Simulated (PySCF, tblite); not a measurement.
# C2H4O: diradical character, part 3 of 4

tblite 0.8.0 and PySCF 2.14.0. Atoms count from 0. Earlier steps stand in the parts before.

## 14. Diradical character: CASSCF and SC-NEVPT2/def2-TZVP (2,2), geometry of multiplicity 1

Job settings and geometry (Å):

```
{"job": {"kind": "cas", "basis": "def2-TZVP", "active": "natural", "max": 8, "thr": 0.006, "orbitals": "low"}, "charge": 0, "high_spin_multiplicity": 3}
C      1.432151     0.140612     0.437742
O      0.529424    -0.141610    -0.440771
C     -0.834057    -0.008472    -0.043429
H      2.384148    -0.042698    -0.132465
H     -0.873896     0.297289     1.011702
H     -1.326622    -0.978695    -0.194988
H     -1.304479     0.743383    -0.691944
```

Method: CASSCF and SC-NEVPT2/def2-TZVP spin states, gas phase.

Log:

```text
start orbitals: natural orbitals of the high-spin HF determinant (converged)
active space: 2 electrons in 2 orbitals, 11 closed; orbitals optimised for multiplicities 1
macro   0  E = -152.8702079754  dE =  0.000e+00  |g| = 4.304e-01
macro   1  E = -152.8907646534  dE = -2.056e-02  |g| = 1.293e-01
macro   2  E = -152.8946360675  dE = -3.871e-03  |g| = 1.072e-01
macro   3  E = -152.8953914513  dE = -7.554e-04  |g| = 3.653e-02
macro   4  E = -152.8955053295  dE = -1.139e-04  |g| = 1.253e-02
macro   5  E = -152.8955185742  dE = -1.324e-05  |g| = 4.711e-03
macro   6  E = -152.8955221141  dE = -3.540e-06  |g| = 2.153e-03
macro   7  E = -152.8955224461  dE = -3.320e-07  |g| = 9.196e-04
macro   8  E = -152.8955225282  dE = -8.211e-08  |g| = 3.041e-04
macro   9  E = -152.8955225331  dE = -4.961e-09  |g| = 1.109e-04
CASSCF converged, mean energy = -152.8955225331
2S+1 = 3  root 0  E(CAS) = -152.69037950  E(NEVPT2) = -153.28357766  occupations 1.000 1.000
2S+1 = 1  root 0  E(CAS) = -152.89552253  E(NEVPT2) = -153.41131581  occupations 1.948 0.052
2S+1 = 1  root 1  E(CAS) = -152.46237990  E(NEVPT2) = -153.21773615  occupations 1.000 1.000
2S+1 = 1  root 2  E(CAS) = -152.17992863  E(NEVPT2) = -153.03372075  occupations 1.948 0.052
D(spin-spin) = -1.1729 cm-1, E/D = 0.067
D(spin-orbit) = -0.0001 cm-1, D(total) = -1.1728 cm-1, E/D = 0.067
```

Wall time 3 s (1 thread of Arm Neoverse N1, shared host); peak memory 0.37 GiB.

J and the spin gap of this run are not to be taken as properties: the orbitals were optimised for multiplicity 1 alone, so the other state lies too high.

## 15. Diradical character: HF/def2-TZVP, geometry of multiplicity 1

Job settings and geometry (Å):

```
{"job": {"kind": "bs", "xc": "HF", "basis": "def2-TZVP", "rks": true, "grid": 1}, "charge": 0, "high_spin_multiplicity": 3}
C      1.432151     0.140612     0.437742
O      0.529424    -0.141610    -0.440771
C     -0.834057    -0.008472    -0.043429
H      2.384148    -0.042698    -0.132465
H     -0.873896     0.297289     1.011702
H     -1.326622    -0.978695    -0.194988
H     -1.304479     0.743383    -0.691944
```

Level: HF/def2-TZVP high-spin, broken-symmetry and restricted single points, gas phase.

Log:

```text
high-spin state, multiplicity 3
final grid: 55112 points
cycle   1  E = -152.7631257879  dE =  3.728e-01  |g| = 3.314e-01  |ddm| = 1.421e+00
cycle   2  E = -152.8257664014  dE = -6.264e-02  |g| = 1.538e-01  |ddm| = 3.599e-01
cycle   3  E = -152.8387810831  dE = -1.301e-02  |g| = 6.513e-02  |ddm| = 1.056e-01
cycle   4  E = -152.8433491489  dE = -4.568e-03  |g| = 2.717e-02  |ddm| = 8.555e-02
cycle   5  E = -152.8446769558  dE = -1.328e-03  |g| = 1.513e-02  |ddm| = 4.712e-02
cycle   6  E = -152.8452648730  dE = -5.879e-04  |g| = 6.187e-03  |ddm| = 3.866e-02
cycle   7  E = -152.8453591371  dE = -9.426e-05  |g| = 2.465e-03  |ddm| = 1.545e-02
cycle   8  E = -152.8453708940  dE = -1.176e-05  |g| = 9.543e-04  |ddm| = 5.178e-03
cycle   9  E = -152.8453725749  dE = -1.681e-06  |g| = 3.605e-04  |ddm| = 1.992e-03
cycle  10  E = -152.8453728384  dE = -2.635e-07  |g| = 1.256e-04  |ddm| = 8.704e-04
cycle  11  E = -152.8453728669  dE = -2.843e-08  |g| = 4.141e-05  |ddm| = 2.796e-04
cycle  12  E = -152.8453728697  dE = -2.788e-09  |g| = 1.504e-05  |ddm| = 8.573e-05
converged SCF energy = -152.8453728697

broken-symmetry state, M_S = 0, start: spins of the second site flipped
final grid: 25432 points
cycle   1  E = -152.8461820470  dE = -3.958e-02  |g| = 7.936e-02  |ddm| = 2.314e-01
cycle   2  E = -152.8605627440  dE = -1.438e-02  |g| = 5.119e-02  |ddm| = 1.248e-01
cycle   3  E = -152.8707257993  dE = -1.016e-02  |g| = 3.448e-02  |ddm| = 1.354e-01
cycle   4  E = -152.8742957084  dE = -3.570e-03  |g| = 2.250e-02  |ddm| = 7.355e-02
cycle   5  E = -152.8776273598  dE = -3.332e-03  |g| = 8.695e-03  |ddm| = 1.273e-01
cycle   6  E = -152.8781865640  dE = -5.592e-04  |g| = 4.402e-03  |ddm| = 5.671e-02
cycle   7  E = -152.8783359572  dE = -1.494e-04  |g| = 2.356e-03  |ddm| = 3.366e-02
cycle   8  E = -152.8783781970  dE = -4.224e-05  |g| = 1.007e-03  |ddm| = 2.380e-02
cycle   9  E = -152.8783826818  dE = -4.485e-06  |g| = 3.854e-04  |ddm| = 7.414e-03
cycle  10  E = -152.8783830642  dE = -3.824e-07  |g| = 1.178e-04  |ddm| = 2.343e-03
cycle  11  E = -152.8783831163  dE = -5.216e-08  |g| = 4.668e-05  |ddm| = 5.827e-04
cycle  12  E = -152.8783831306  dE = -1.425e-08  |g| = 1.862e-05  |ddm| = 4.310e-04
cycle  13  E = -152.8783831324  dE = -1.857e-09  |g| = 7.039e-06  |ddm| = 1.916e-04
converged SCF energy = -152.8783831324

<S^2> high spin = 2.0113, broken symmetry = 0.2099
E(HS) - E(BS) = 7244.92 cm-1
J_noodleman = -7244.92 cm-1
J_unprojected = -3622.46 cm-1
J_yamaguchi = -4021.88 cm-1

restricted closed-shell singlet
final grid: 25432 points
cycle   1  E = -152.8755975501  dE = -1.450e-02  |g| = 6.354e-02  |ddm| = 2.928e-01
cycle   2  E = -152.8769168909  dE = -1.319e-03  |g| = 4.220e-02  |ddm| = 8.281e-02
cycle   3  E = -152.8772758311  dE = -3.589e-04  |g| = 1.180e-02  |ddm| = 2.894e-02
cycle   4  E = -152.8773990898  dE = -1.233e-04  |g| = 4.383e-03  |ddm| = 3.108e-02
cycle   5  E = -152.8774118763  dE = -1.279e-05  |g| = 1.310e-03  |ddm| = 7.787e-03
cycle   6  E = -152.8774131630  dE = -1.287e-06  |g| = 3.132e-04  |ddm| = 2.350e-03
cycle   7  E = -152.8774132419  dE = -7.890e-08  |g| = 7.532e-05  |ddm| = 8.797e-04
cycle   8  E = -152.8774132459  dE = -4.075e-09  |g| = 1.440e-05  |ddm| = 2.468e-04
converged SCF energy = -152.8774132459
```

Run time: 2.9 s. Hardware: 1 thread of Arm Neoverse N1, shared host; peak memory 0.37 GiB.

J and the spin gap of this run are not to be taken as properties: the broken-symmetry state has ⟨S²⟩ 0.21 where antiparallel sites give about 1.0, so the electrons meant to stay apart are largely paired.

Key values:

```
                   quantity           value
closed shell less high spin  -20.1 kcal/mol
```

## 16. Diradical character: BP86/def2-TZVP, geometry of multiplicity 1

The job, as its differences from that of step 15:

```diff
@@ -1,2 +1,2 @@
-{"job": {"kind": "bs", "xc": "HF", "basis": "def2-TZVP", "rks": true, "grid": 1}, "charge": 0, "high_spin_multiplicity": 3}
+{"job": {"kind": "bs", "xc": "BP86", "basis": "def2-TZVP", "rks": true, "grid": 1}, "charge": 0, "high_spin_multiplicity": 3}
 C      1.432151     0.140612     0.437742
```

With the program's defaults for keys left out, this is: BP86/def2-TZVP high-spin, broken-symmetry and restricted single points, gas phase.

Log:

```text
high-spin state, multiplicity 3
final grid: 25432 points
cycle   1  E = -153.7150053818  dE = -2.391e-02  |g| = 1.518e-01  |ddm| = 3.033e-01
cycle   2  E = -153.6840305106  dE =  3.097e-02  |g| = 3.312e-01  |ddm| = 2.515e-01
cycle   3  E = -153.7240786282  dE = -4.005e-02  |g| = 2.789e-02  |ddm| = 1.573e-01
cycle   4  E = -153.7243797151  dE = -3.011e-04  |g| = 9.622e-03  |ddm| = 2.855e-02
cycle   5  E = -153.7244268089  dE = -4.709e-05  |g| = 2.818e-03  |ddm| = 9.493e-03
cycle   6  E = -153.7244299660  dE = -3.157e-06  |g| = 1.278e-03  |ddm| = 2.833e-03
cycle   7  E = -153.7244308792  dE = -9.132e-07  |g| = 1.437e-04  |ddm| = 1.085e-03
cycle   8  E = -153.7244308942  dE = -1.505e-08  |g| = 4.352e-05  |ddm| = 2.059e-04
cycle   9  E = -153.7244308951  dE = -8.931e-10  |g| = 1.211e-05  |ddm| = 3.919e-05
converged SCF energy = -153.7244308951

broken-symmetry state, M_S = 0, start: spins of the second site flipped
final grid: 25432 points
cycle   1  E = -153.7726147414  dE = -6.515e-02  |g| = 1.280e-01  |ddm| = 7.747e-01
cycle   2  E = -153.7620282303  dE =  1.059e-02  |g| = 2.279e-01  |ddm| = 2.452e-01
cycle   3  E = -153.7806238551  dE = -1.860e-02  |g| = 5.693e-02  |ddm| = 1.378e-01
cycle   4  E = -153.7822347563  dE = -1.611e-03  |g| = 1.521e-02  |ddm| = 5.923e-02
cycle   5  E = -153.7826437931  dE = -4.090e-04  |g| = 1.103e-02  |ddm| = 4.518e-02
cycle   6  E = -153.7829473668  dE = -3.036e-04  |g| = 5.689e-03  |ddm| = 4.600e-02
cycle   7  E = -153.7831415856  dE = -1.942e-04  |g| = 2.811e-03  |ddm| = 5.218e-02
cycle   8  E = -153.7832015930  dE = -6.001e-05  |g| = 1.280e-03  |ddm| = 4.178e-02
cycle   9  E = -153.7832046005  dE = -3.007e-06  |g| = 5.051e-04  |ddm| = 1.040e-02
cycle  10  E = -153.7832046744  dE = -7.394e-08  |g| = 2.270e-04  |ddm| = 1.342e-03
cycle  11  E = -153.7832047200  dE = -4.560e-08  |g| = 7.187e-05  |ddm| = 4.941e-04
cycle  12  E = -153.7832047284  dE = -8.445e-09  |g| = 9.782e-06  |ddm| = 4.875e-04
converged SCF energy = -153.7832047284

<S^2> high spin = 2.0035, broken symmetry = 0.0000
E(HS) - E(BS) = 12899.37 cm-1
J_noodleman = -12899.37 cm-1
J_unprojected = -6449.68 cm-1
J_yamaguchi = -6438.32 cm-1

restricted closed-shell singlet
final grid: 25432 points
cycle   1  E = -153.7754877360  dE = -3.373e-03  |g| = 1.932e-01  |ddm| = 5.954e-01
cycle   2  E = -153.7321846156  dE =  4.330e-02  |g| = 5.187e-01  |ddm| = 4.548e-01
cycle   3  E = -153.7827544270  dE = -5.057e-02  |g| = 4.265e-02  |ddm| = 2.598e-01
cycle   4  E = -153.7831737870  dE = -4.194e-04  |g| = 1.118e-02  |ddm| = 5.970e-02
cycle   5  E = -153.7832032342  dE = -2.945e-05  |g| = 2.426e-03  |ddm| = 1.048e-02
cycle   6  E = -153.7832045938  dE = -1.360e-06  |g| = 7.422e-04  |ddm| = 2.250e-03
cycle   7  E = -153.7832047130  dE = -1.192e-07  |g| = 2.552e-04  |ddm| = 9.689e-04
cycle   8  E = -153.7832047279  dE = -1.487e-08  |g| = 5.163e-05  |ddm| = 3.708e-04
cycle   9  E = -153.7832047285  dE = -6.597e-10  |g| = 5.758e-06  |ddm| = 4.744e-05
converged SCF energy = -153.7832047285
```

Wall time 15 s (1 thread of Arm Neoverse N1, shared host); peak memory 0.37 GiB.

The broken-symmetry state collapsed to a closed shell, so its J has no meaning.

In short:

```
                   quantity           value
closed shell less high spin  -36.9 kcal/mol
```

## 17. Diradical character: BHandHLYP/def2-TZVP, geometry of multiplicity 1

The job, as its differences from that of step 16:

```diff
@@ -1,2 +1,2 @@
-{"job": {"kind": "bs", "xc": "BP86", "basis": "def2-TZVP", "rks": true, "grid": 1}, "charge": 0, "high_spin_multiplicity": 3}
+{"job": {"kind": "bs", "xc": "BHandHLYP", "basis": "def2-TZVP", "rks": true, "grid": 1}, "charge": 0, "high_spin_multiplicity": 3}
 C      1.432151     0.140612     0.437742
```

Method: BHandHLYP/def2-TZVP high-spin, broken-symmetry and restricted single points, gas phase.

Log:

```text
high-spin state, multiplicity 3
final grid: 25432 points
cycle   1  E = -153.6378114433  dE = -1.056e-02  |g| = 4.081e-02  |ddm| = 1.357e-01
cycle   2  E = -153.6385404880  dE = -7.290e-04  |g| = 2.817e-02  |ddm| = 5.589e-02
cycle   3  E = -153.6389325097  dE = -3.920e-04  |g| = 1.025e-02  |ddm| = 1.815e-02
cycle   4  E = -153.6389988550  dE = -6.635e-05  |g| = 4.315e-03  |ddm| = 8.963e-03
cycle   5  E = -153.6390255839  dE = -2.673e-05  |g| = 1.490e-03  |ddm| = 8.073e-03
cycle   6  E = -153.6390285212  dE = -2.937e-06  |g| = 5.856e-04  |ddm| = 3.040e-03
cycle   7  E = -153.6390287663  dE = -2.452e-07  |g| = 1.974e-04  |ddm| = 6.211e-04
cycle   8  E = -153.6390287990  dE = -3.273e-08  |g| = 5.587e-05  |ddm| = 2.269e-04
cycle   9  E = -153.6390288031  dE = -4.057e-09  |g| = 1.443e-05  |ddm| = 9.684e-05
converged SCF energy = -153.6390288031

broken-symmetry state, M_S = 0, start: spins of the second site flipped
final grid: 25432 points
cycle   1  E = -153.6667232741  dE = -4.910e-02  |g| = 7.051e-02  |ddm| = 3.463e-01
cycle   2  E = -153.6805669869  dE = -1.384e-02  |g| = 4.687e-02  |ddm| = 1.633e-01
cycle   3  E = -153.6853899400  dE = -4.823e-03  |g| = 4.163e-02  |ddm| = 8.690e-02
cycle   4  E = -153.6904216691  dE = -5.032e-03  |g| = 1.891e-02  |ddm| = 1.189e-01
cycle   5  E = -153.6932511319  dE = -2.829e-03  |g| = 1.147e-02  |ddm| = 1.232e-01
cycle   6  E = -153.6943872180  dE = -1.136e-03  |g| = 6.330e-03  |ddm| = 9.468e-02
cycle   7  E = -153.6947692832  dE = -3.821e-04  |g| = 4.038e-03  |ddm| = 5.437e-02
cycle   8  E = -153.6950512197  dE = -2.819e-04  |g| = 2.236e-03  |ddm| = 7.052e-02
cycle   9  E = -153.6951464835  dE = -9.526e-05  |g| = 1.181e-03  |ddm| = 5.576e-02
cycle  10  E = -153.6951565923  dE = -1.011e-05  |g| = 5.432e-04  |ddm| = 1.638e-02
cycle  11  E = -153.6951588308  dE = -2.239e-06  |g| = 1.274e-04  |ddm| = 9.253e-03
cycle  12  E = -153.6951587774  dE =  5.343e-08  |g| = 1.046e-04  |ddm| = 6.076e-04
cycle  13  E = -153.6951590054  dE = -2.280e-07  |g| = 6.165e-05  |ddm| = 3.050e-03
cycle  14  E = -153.6951590235  dE = -1.813e-08  |g| = 2.205e-05  |ddm| = 8.296e-04
cycle  15  E = -153.6951590249  dE = -1.341e-09  |g| = 8.200e-06  |ddm| = 4.148e-04
converged SCF energy = -153.6951590249

<S^2> high spin = 2.0064, broken symmetry = 0.0000
E(HS) - E(BS) = 12319.16 cm-1
J_noodleman = -12319.16 cm-1
J_unprojected = -6159.58 cm-1
J_yamaguchi = -6139.89 cm-1

restricted closed-shell singlet
final grid: 25432 points
cycle   1  E = -153.6927220043  dE = -8.806e-03  |g| = 1.075e-01  |ddm| = 3.594e-01
cycle   2  E = -153.6915924833  dE =  1.130e-03  |g| = 1.442e-01  |ddm| = 1.227e-01
cycle   3  E = -153.6951352381  dE = -3.543e-03  |g| = 8.183e-03  |ddm| = 6.556e-02
cycle   4  E = -153.6951548652  dE = -1.963e-05  |g| = 3.580e-03  |ddm| = 1.453e-02
cycle   5  E = -153.6951586694  dE = -3.804e-06  |g| = 9.232e-04  |ddm| = 3.703e-03
cycle   6  E = -153.6951590132  dE = -3.438e-07  |g| = 1.604e-04  |ddm| = 1.809e-03
cycle   7  E = -153.6951590246  dE = -1.139e-08  |g| = 3.356e-05  |ddm| = 2.587e-04
cycle   8  E = -153.6951590251  dE = -4.747e-10  |g| = 7.753e-06  |ddm| = 6.997e-05
converged SCF energy = -153.6951590251
```

Wall time 11 s (1 thread of Arm Neoverse N1, shared host); peak memory 0.37 GiB.

The broken-symmetry state collapsed to a closed shell, so its J has no meaning.

Key values:

```
                   quantity           value
closed shell less high spin  -35.2 kcal/mol
```

## 18. Diradical character: CASSCF and SC-NEVPT2/def2-TZVP (2,2) in dichloromethane, geometry of multiplicity 1

The job, as its differences from that of step 17:

```diff
@@ -1,2 +1,2 @@
-{"job": {"kind": "bs", "xc": "BHandHLYP", "basis": "def2-TZVP", "rks": true, "grid": 1}, "charge": 0, "high_spin_multiplicity": 3}
+{"job": {"kind": "cas", "basis": "def2-TZVP", "active": "natural", "max": 8, "thr": 0.006, "orbitals": "low", "solvent": "dichloromethane"}, "charge": 0, "high_spin_multiplicity": 3}
 C      1.432151     0.140612     0.437742
```

Method: CASSCF and SC-NEVPT2/def2-TZVP spin states, IEF-PCM dichloromethane.

Log:

```text
start orbitals: natural orbitals of the high-spin HF determinant (converged)
active space: 2 electrons in 2 orbitals, 11 closed; orbitals optimised for multiplicities 1
macro   0  E = -152.8721963220  dE =  0.000e+00  |g| = 4.309e-01
macro   1  E = -152.8926871609  dE = -2.049e-02  |g| = 1.315e-01
macro   2  E = -152.8966206192  dE = -3.933e-03  |g| = 1.080e-01
macro   3  E = -152.8974034509  dE = -7.828e-04  |g| = 3.712e-02
macro   4  E = -152.8975218402  dE = -1.184e-04  |g| = 1.281e-02
macro   5  E = -152.8975354278  dE = -1.359e-05  |g| = 4.768e-03
macro   6  E = -152.8975390381  dE = -3.610e-06  |g| = 2.230e-03
macro   7  E = -152.8975393944  dE = -3.562e-07  |g| = 9.630e-04
macro   8  E = -152.8975394843  dE = -8.997e-08  |g| = 3.213e-04
macro   9  E = -152.8975394898  dE = -5.470e-09  |g| = 1.167e-04
CASSCF converged, mean energy = -152.8975394898
2S+1 = 3  root 0  E(CAS) = -152.69359133  E(NEVPT2) = -153.28679422  occupations 1.000 1.000
2S+1 = 1  root 0  E(CAS) = -152.89753949  E(NEVPT2) = -153.41338819  occupations 1.948 0.052
2S+1 = 1  root 1  E(CAS) = -152.46590862  E(NEVPT2) = -153.22185892  occupations 1.000 1.000
2S+1 = 1  root 2  E(CAS) = -152.18477630  E(NEVPT2) = -153.00787377  occupations 1.948 0.052
D(spin-spin) = -1.1682 cm-1, E/D = 0.068
D(spin-orbit) = -0.0009 cm-1, D(total) = -1.1678 cm-1, E/D = 0.068
```

Wall time 5 s (1 thread of Arm Neoverse N1, shared host); peak memory 0.37 GiB.

The solvent's field is frozen at that of the high-spin determinant; only differences between these total energies have meaning.

J and the spin gap of this run are not to be taken as properties: the orbitals were optimised for multiplicity 1 alone, so the other state lies too high.

## 19. Diradical character: BHandHLYP/def2-TZVP, X2C, grid 0, geometry of multiplicity 1

Job settings and geometry (Å):

```
{"job": {"kind": "bs", "xc": "BHandHLYP", "basis": "def2-TZVP", "rks": true, "grid": 0, "x2c": true}, "charge": 0, "high_spin_multiplicity": 3}
C      1.432151     0.140612     0.437742
O      0.529424    -0.141610    -0.440771
C     -0.834057    -0.008472    -0.043429
H      2.384148    -0.042698    -0.132465
H     -0.873896     0.297289     1.011702
H     -1.326622    -0.978695    -0.194988
H     -1.304479     0.743383    -0.691944
```

Level: BHandHLYP/def2-TZVP high-spin, broken-symmetry and restricted single points, scalar X2C, gas phase.

Log:

```text
high-spin state, multiplicity 3
final grid: 5744 points
cycle   1  E = -153.6766456300  dE =  3.178e-01  |g| = 3.012e-01  |ddm| = 1.390e+00
cycle   2  E = -153.6782829120  dE = -1.637e-03  |g| = 3.318e-01  |ddm| = 3.021e-01
cycle   3  E = -153.7164281558  dE = -3.815e-02  |g| = 5.089e-02  |ddm| = 1.622e-01
cycle   4  E = -153.7180923683  dE = -1.664e-03  |g| = 1.331e-02  |ddm| = 5.348e-02
cycle   5  E = -153.7183206613  dE = -2.283e-04  |g| = 6.748e-03  |ddm| = 2.248e-02
cycle   6  E = -153.7183791824  dE = -5.852e-05  |g| = 2.470e-03  |ddm| = 1.070e-02
cycle   7  E = -153.7183902515  dE = -1.107e-05  |g| = 7.870e-04  |ddm| = 5.541e-03
cycle   8  E = -153.7183909790  dE = -7.275e-07  |g| = 3.140e-04  |ddm| = 1.406e-03
cycle   9  E = -153.7183910697  dE = -9.064e-08  |g| = 6.366e-05  |ddm| = 4.475e-04
cycle  10  E = -153.7183910760  dE = -6.372e-09  |g| = 2.135e-05  |ddm| = 1.234e-04
converged SCF energy = -153.7183910760

broken-symmetry state, M_S = 0, start: spins of the second site flipped
final grid: 5744 points
cycle   1  E = -153.7460157562  dE = -4.920e-02  |g| = 7.070e-02  |ddm| = 3.472e-01
cycle   2  E = -153.7598559981  dE = -1.384e-02  |g| = 4.722e-02  |ddm| = 1.635e-01
cycle   3  E = -153.7646471746  dE = -4.791e-03  |g| = 4.168e-02  |ddm| = 8.621e-02
cycle   4  E = -153.7697013634  dE = -5.054e-03  |g| = 1.889e-02  |ddm| = 1.195e-01
cycle   5  E = -153.7725194992  dE = -2.818e-03  |g| = 1.141e-02  |ddm| = 1.231e-01
cycle   6  E = -153.7736452263  dE = -1.126e-03  |g| = 6.309e-03  |ddm| = 9.436e-02
cycle   7  E = -153.7740233345  dE = -3.781e-04  |g| = 4.042e-03  |ddm| = 5.411e-02
cycle   8  E = -153.7743035203  dE = -2.802e-04  |g| = 2.240e-03  |ddm| = 7.030e-02
cycle   9  E = -153.7744002920  dE = -9.677e-05  |g| = 1.187e-03  |ddm| = 5.655e-02
cycle  10  E = -153.7744106084  dE = -1.032e-05  |g| = 5.521e-04  |ddm| = 1.640e-02
cycle  11  E = -153.7744131002  dE = -2.492e-06  |g| = 1.240e-04  |ddm| = 9.816e-03
cycle  12  E = -153.7744130564  dE =  4.383e-08  |g| = 1.099e-04  |ddm| = 4.930e-04
cycle  13  E = -153.7744133067  dE = -2.503e-07  |g| = 6.343e-05  |ddm| = 3.220e-03
cycle  14  E = -153.7744133272  dE = -2.046e-08  |g| = 2.347e-05  |ddm| = 8.880e-04
cycle  15  E = -153.7744133288  dE = -1.613e-09  |g| = 8.268e-06  |ddm| = 4.585e-04
converged SCF energy = -153.7744133288

<S^2> high spin = 2.0065, broken symmetry = 0.0000
E(HS) - E(BS) = 12295.46 cm-1
J_noodleman = -12295.46 cm-1
J_unprojected = -6147.73 cm-1
J_yamaguchi = -6127.87 cm-1

restricted closed-shell singlet
final grid: 5744 points
cycle   1  E = -153.7719753795  dE = -8.828e-03  |g| = 1.075e-01  |ddm| = 3.609e-01
cycle   2  E = -153.7708406117  dE =  1.135e-03  |g| = 1.445e-01  |ddm| = 1.229e-01
cycle   3  E = -153.7743893670  dE = -3.549e-03  |g| = 8.186e-03  |ddm| = 6.559e-02
cycle   4  E = -153.7744091147  dE = -1.975e-05  |g| = 3.600e-03  |ddm| = 1.461e-02
cycle   5  E = -153.7744129692  dE = -3.854e-06  |g| = 9.286e-04  |ddm| = 3.736e-03
cycle   6  E = -153.7744133169  dE = -3.478e-07  |g| = 1.615e-04  |ddm| = 1.820e-03
cycle   7  E = -153.7744133285  dE = -1.155e-08  |g| = 3.387e-05  |ddm| = 2.611e-04
cycle   8  E = -153.7744133290  dE = -4.815e-10  |g| = 8.323e-06  |ddm| = 7.073e-05
converged SCF energy = -153.7744133290
```

It took 6.5 s on 1 thread of Arm Neoverse N1, shared host; peak memory 0.37 GiB.

The broken-symmetry state collapsed to a closed shell, so its J has no meaning.

From this job:

```
                   quantity           value
closed shell less high spin  -35.2 kcal/mol
```

(Continued in part 4 of 4.)
